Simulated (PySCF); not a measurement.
## Identify the compound

An unknown has the formula C$_{5}$H$_{8}$. Its calculated NMR data are:

¹H NMR (500 MHz, computed): δ 2.14 (td, J = 7.6, 3.7 Hz, 2H), 1.66 (sext, J = 7.7 Hz, 2H), 1.34 (t, J = 3.7 Hz, 1H), 1.00 (t, J = 7.8 Hz, 3H).

¹³C{¹H} NMR (computed): δ 89.2 (C), 74.2 (CH), 28.6 (CH2), 23.6 (CH2), 17.1 (CH3).

- coordinates at the GFN2-xTB level
- GIAO PBE0/pcSseg-1 shieldings
- spin–spin couplings from B3LYP/pcJ-1 (without the spin–dipole term)
- program: PySCF
- one averaged value for each set of equivalent atoms, no relativistic terms, no solvent, a single conformation

Chemical shifts δ = σref − σ; ¹H and ¹³C against TMS, all at this level.

Choose the structure that fits.
A. CC1=C[C@@H]1C
B. C#CCCC
C. C=C/C=C/C

Answers

B. 

1. Rings plus π bonds: 2 (no ring in the answer).
2. 5 carbon signals for 5 carbons: no two carbons are equivalent.
3. Carbon types of the structure: 1 × C, 1 × CH, 2 × CH2, 1 × CH3, which accounts for all hydrogens.
4. δC 89.2: alkyne carbon; sp carbons lie upfield of alkene carbons because the cylindrical π system leaves one tensor component strongly shielded.
5. δC 74.2: terminal alkyne carbon; sp carbons lie upfield of alkene carbons because the cylindrical π system leaves one tensor component strongly shielded.
6. δC 28.6: sp3 CH2; aliphatic region, no heteroatom directly attached.
7. δC 23.6: propargylic sp3 CH2; aliphatic region, no heteroatom directly attached.
8. δH 1.00: hydrogen on a methyl carbon; far from electronegative atoms and π systems.
9. The protons at 1.66 and 1.00 share a coupling of 7.8 Hz (vicinal).
10. The protons at 2.14 and 1.66 share a coupling of 7.6 Hz (vicinal).

The others: CC1=C[C@@H]1C has carbons computed at 136.4, 116.7, 25.1, 17.7, 14.0, with a different DEPT pattern; C=C/C=C/C would give 6 signals for carbon-bound and other non-exchanging H, not 4.

Splittings below 1 Hz are ignored in the labels, and close J values are merged. Unscaled 3J(H,H) at this level run about 10 % above measured values. Shifts are as computed. Against solution values, carbons near 30 ppm lie about +3 ppm off and those near 130 ppm about +5 ppm. Of 1211 compounds with measured shifts, 218 miss one by over three times the rms of a fit or turn the order of signals round; such compounds aren't used in these exercises. Vicinal H,H couplings across rotating CH2–CH2 and CH–CH2 bonds are estimated from the computed gauche and anti values for equal rotamer populations, (2 J gauche + J anti)/3.

Wall-clock times with 13 atoms in the input: PBE0/pcSseg-1 NMR shielding (3 runs), 6.9 to 14 s each; B3LYP/pcJ-1 indirect spin-spin coupling, 16 s. They ran on one thread (processor not recorded). The times give a sense of scale, and aren't a controlled comparison.
